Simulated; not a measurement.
Born–Oppenheimer molecular dynamics of CH4 + FH (7 atoms, charge 0, multiplicity 1). It starts from a relaxed structure.

The calculation used UKS PBE0/cc-pVDZ.

```json
{
 "ensemble": "NVT, Nosé–Hoover chain",
 "time step": "0.25 fs",
 "steps asked": "500",
 "set temperature": "2000 K",
 "thermostat": "time constant 300 fs, chain length 3",
 "temperature schedule": "125 steps to 2000 K, then 375 steps to 4000 K",
 "seed": "664084"
}
```

First frame:

```xyz
7
Properties=species:S:1:pos:R:3
F 0.194 -0.255 -2.350
H 0.202 -0.028 -1.453
C -0.081 0.056 0.755
H 0.596 0.744 0.224
H 0.469 -0.387 1.597
H -0.434 -0.753 0.100
H -0.945 0.623 1.128
```

Q: What does the run give?

A: The run went to its last step.

```yaml
steps_done: 500
time_covered: 125 fs
mean_temperature_over_the_second_half: 1226 K
spread_of_the_potential_energy_over_the_second_half: 33.2 meV per atom
mean_potential_energy_of_the_second_half_above_the_start: 76.9 meV per atom
```

The conserved energy stayed within 0.74 meV per atom of its start (net change 0.18 meV per atom), so the integration is sound. The schedule's set-point averaged 3333 K over the second half and the system 1226 K, so it lags behind the ramp. A run of 0.12 ps of so small a system gives no equilibrium averages.

Q: What happens to the structure?

A: The same pairs are bonded in the first frame and the last. Pairs count as bonded within 1.25 times the sum of covalent radii (0.12 Å more for H–H). The details hang on the random start.

Q: How do temperature and energy run in time?

A: 
| time (fs) | T (K) | potential energy less start (eV) | conserved less start (meV/atom) |
| --- | --- | --- | --- |
| 0.0 | 2000 | 0.000 | 0.00 |
| 6.2 | 1417 | 0.379 | 0.26 |
| 12.5 | 1624 | 0.245 | 0.24 |
| 18.8 | 1631 | 0.239 | -0.01 |
| 25.0 | 995 | 0.654 | 0.39 |
| 31.2 | 1236 | 0.498 | 0.13 |
| 37.5 | 658 | 0.875 | 0.44 |
| 43.8 | 664 | 0.875 | 0.71 |
| 50.0 | 615 | 0.907 | 0.46 |
| 56.2 | 1300 | 0.465 | 0.18 |
| 62.5 | 1090 | 0.604 | 0.39 |
| 68.8 | 1690 | 0.218 | 0.08 |
| 75.0 | 1634 | 0.258 | 0.17 |
| 81.2 | 1167 | 0.566 | 0.32 |
| 87.5 | 1561 | 0.313 | 0.05 |
| 93.8 | 815 | 0.803 | 0.41 |
| 100.0 | 886 | 0.764 | 0.59 |
| 106.2 | 737 | 0.864 | 0.44 |
| 112.5 | 1127 | 0.618 | 0.33 |
| 118.8 | 1211 | 0.571 | 0.39 |
| 125.0 | 1436 | 0.433 | 0.18 |

Run time: 10 min on 1 thread of Arm Neoverse V2, with other jobs on the host, peak memory 0.11 GiB.
